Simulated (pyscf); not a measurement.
`[OH][Hf]([OH])([OH])[Cl]` → `[OH2]` + `[O]=[Hf]([OH])[Cl]` (elimination; singlet surface; Hf–O, H–O broken, H–O formed). Structures and frequencies: ωB97X-D3(BJ)/def2-SVP in PySCF. Energies in kcal/mol from the reactant's lowest minimum found.

```json
[
 {"level": "ωB97X-D3(BJ)/def2-TZVP", "barrier": "51.1", "reaction energy": "+83.1"},
 {"level": "PBE/def2-TZVP", "barrier": "42.7", "reaction energy": "+73.0"},
 {"level": "r²SCAN/def2-TZVP", "barrier": "46.8", "reaction energy": "+79.5"},
 {"level": "B3LYP-D3(BJ)/def2-TZVP", "barrier": "…", "reaction energy": "…"},
 {"level": "M06-2X/def2-TZVP", "barrier": "…", "reaction energy": "+83.9"},
 {"level": "HF/def2-TZVP", "barrier": "66.5", "reaction energy": "+90.0"}
]
```

Problem. Complete the blanks.

Solution. 
- B3LYP-D3(BJ)/def2-TZVP, barrier: 49.5
- B3LYP-D3(BJ)/def2-TZVP, reaction energy: +79.7
- M06-2X/def2-TZVP, barrier: 51.4

On the product side the descent ends in an adduct with a Hf–O contact, 37.8 kcal/mol under the separated species and 5.7 kcal/mol under the saddle at ωB97X-D3(BJ)/def2-TZVP. At ωB97X-D3(BJ)/def2-TZVP, PBE, r²SCAN, B3LYP-D3(BJ), M06-2X, HF the saddle lies under the separated products, which points to a path from their complex (located at ωB97X-D3(BJ) alone), and parting the products costs more than the saddle. What is counted as broken (Hf–O) persists as a longer contact in the product adduct; parting that adduct is a step of its own. At the saddle there is also a short H–Hf contact that neither side keeps. One saddle was located; it need not be the lowest between these sides. Elements past Kr carry the def2 core potentials, without spin-orbit coupling.
